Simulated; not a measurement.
The input, for the program:

```yaml
crystal:
  periodic: [false, false, false]
  atoms:
    - {symbol: C, position_ang: [0.000000, -0.230648, 1.382426]}
    - {symbol: C, position_ang: [0.000000, 0.503978, 0.138719]}
    - {symbol: F, position_ang: [0.000000, -0.172798, -0.961661]}
basis:
  gaussian: {orbitals: def2-SVP}
total_charge: 1
magnetization: {spin_polarized: false, initial_magnetization: 4}
correlation: {method: sc_nevpt2, electrons: outside_noble_gas, active_space: {window: {electrons: 10, orbitals: 2}}}
```

```sh
$ dft run in.yaml --threads 1 --pin off --events-out ev --progress --plain --max-ram 2393MiB
```

(1) One thing in this input was set wrong on purpose, beside settings that are merely unusual. What is the gravest fault, and what does the program do?

Answers

(1) Impossible active window. How the run ends: stopped by an error.
```
423 factors; integrals over basis functions are off by at most 1.1e-3 eV
mean field evaluation 1: about -4740.3685 eV, gradient 4.4e1 eV
mean field evaluation 2: about -4740.4788 eV, gradient 4.4e1 eV
mean field evaluation 4: about -4745.8464 eV, gradient 6.8e0 eV
mean field evaluation 8: about -4746.1505 eV, gradient 1.3e0 eV
mean field evaluation 16: about -4746.1738 eV, gradient 1.8e-6 eV
mean field -4746.17382690 eV, -174.4186710665 hartree, gradient 1.2e-6 eV, S^2 6.000000; 0 other end points of the search recorded, 0 dependent functions left out
reference -4746.17382690 eV, -174.4186710665 hartree; 12, 8 occupied and 30, 34 virtual orbitals, 423 factors
Error: 10 electrons in 2 orbitals form no window around the highest filled level of the reference
```

The run behind this (3 atoms in its input) lasted 0.21 s of wall time on one thread of Arm Neoverse V1. The host was shared, and the program was a development build.
